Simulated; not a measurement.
Input for the program: R-wB97M-V/def2-TZVPP on Si2H6 (SMILES [SiH3][SiH3]), a point of a torsion scan.

Input:
```yaml
crystal:
  periodic: [false, false, false]
  atoms:
    - {symbol: Si, position_ang: [-1.14927453, 0.08997136, -0.00940761]}
    - {symbol: Si, position_ang: [1.15083982, -0.06880995, -0.02561986]}
    - {symbol: H, position_ang: [-1.77579567, -0.72536500, -1.05421546]}
    - {symbol: H, position_ang: [-1.61890242, 1.46185991, -0.22493400]}
    - {symbol: H, position_ang: [-1.73490759, -0.34898130, 1.26068354]}
    - {symbol: H, position_ang: [1.68730500, -0.32354939, -1.36590266]}
    - {symbol: H, position_ang: [1.64440407, -1.15533683, 0.82577817]}
    - {symbol: H, position_ang: [1.80224505, 1.15437590, 0.45215751]}
basis:
  gaussian:
    orbitals: def2-TZVPP
hamiltonian:
  xc: {name: wB97M-V}
scf: {lower_state_search: off}
```

Output:

```
WARN dft: RAYON_NUM_THREADS=2 ignored (pool sized by the plan → 2); use --threads N
Functional definition: wB97M-V
these checks for a lower state are left out or cut short: stability, starts, cluster_reference, orbital_swaps, neighbouring_geometries, increment
integrals: 0.10 GiB planned
936 factors; their error is unknown
integrals: 0.13 GiB planned
230 factors; integrals over basis functions are off by at most 1.2e-5 eV
mean field: 0.82 GiB planned
mean field evaluation 1: about -15850.8688 eV, gradient 8.9e0 eV
mean field evaluation 2: about -15851.1505 eV, gradient 2.0e0 eV
mean field evaluation 4: about -15851.1676 eV, gradient 9.8e-2 eV
mean field evaluation 8: about -15851.1808 eV, gradient 2.8e-3 eV
mean field -15851.18079597 eV, -582.5201499357 hartree, gradient 2.7e-6 eV, S^2 0.000000; 0 other end points of the search recorded, 0 dependent functions left out
reference -15851.18084994 eV, -582.5201519191 hartree; 17, 17 occupied and 151, 151 virtual orbitals, 936 factors
Total energy: -15851.18084994 eV, -582.5201519191 hartree
Checks for a lower state left out: stability, starts, cluster_reference, orbital_swaps, neighbouring_geometries, increment
```

The run converged.

Cost: about 4 core-seconds (a rough figure).
